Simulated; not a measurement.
**Smallest direct gap on the k points sampled of 2H-SiC at several levels of theory**

No measured value is used here.

| level (code) | value (eV) |
|---|---|
| LDA | 3.87 |
| BLYP | [?] |
| PBE | 3.96 |
| r²SCAN | 4.46 |
| G0W0@HSE06 | [?] |
| G0W0@PBE | 5.18 |
| G0W0@PBEsol | 5.17 |

Problem. Some entries are withheld; supply them.

Solution. 
- BLYP, value (eV): 4.22
- G0W0@HSE06, value (eV): 5.62

At these levels the smallest gap is indirect and lower: LDA 2.14, BLYP 2.60, PBE 2.25, r²SCAN 2.62, G0W0@HSE06 3.69, G0W0@PBE 3.30, G0W0@PBEsol 3.31 eV. Computed values are for a static lattice.  G0W0@HSE06: GW on a hybrid start was not checked against another program. Values are at the measured cell. Cutoffs differ between the levels. The program's density-functional and Hartree–Fock values are scalar-relativistic unless marked +SOC, with PAW data made under PBE.
